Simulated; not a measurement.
C4H6, SMILES `C=CC=C` (charge 0, multiplicity 1).

Cartesian coordinates (Å):
SMILES: C(=C)C=C
```xyz
10

C      1.7502    -0.3960    -0.4916
C      0.6560    -0.1118     0.2164
C     -0.6560     0.1117    -0.3633
C     -1.7502     0.3960     0.3448
H      2.7093    -0.5552    -0.0178
H      1.7164    -0.4777    -1.5719
H      0.7235    -0.0368     1.2984
H     -0.7235     0.0368    -1.4452
H     -1.7164     0.4778     1.4251
H     -2.7093     0.5553    -0.1291
```
Charge 0, spin multiplicity 1.

Frozen-core energies in 6-31g from the program at a geometry from B3LYP-D3(BJ)/def2-TZVP; the HF reference has <S^2> = 0.00 and the T1 diagnostic is 0.010.

```tsv
level	energy (Ha)
HF	-154.86397
MP2	-155.21494
CCSD	-155.25967
```

Task: Estimate the energies of CCSD(T), CCSDT and CCSDT(Q), and give each level's difference from CCSDT(Q).

Result: 
| level | energy (Ha) | difference from CCSDT(Q) (mHa) |
|---|---|---|
| MP2 | -155.21494 | 58.34 |
| CCSD | -155.25967 | 13.61 |
| CCSD(T) | -155.27178 | 1.49 |
| CCSDT | -155.27240 | 0.88 |
| CCSDT(Q) | -155.27328 | 0.00 |
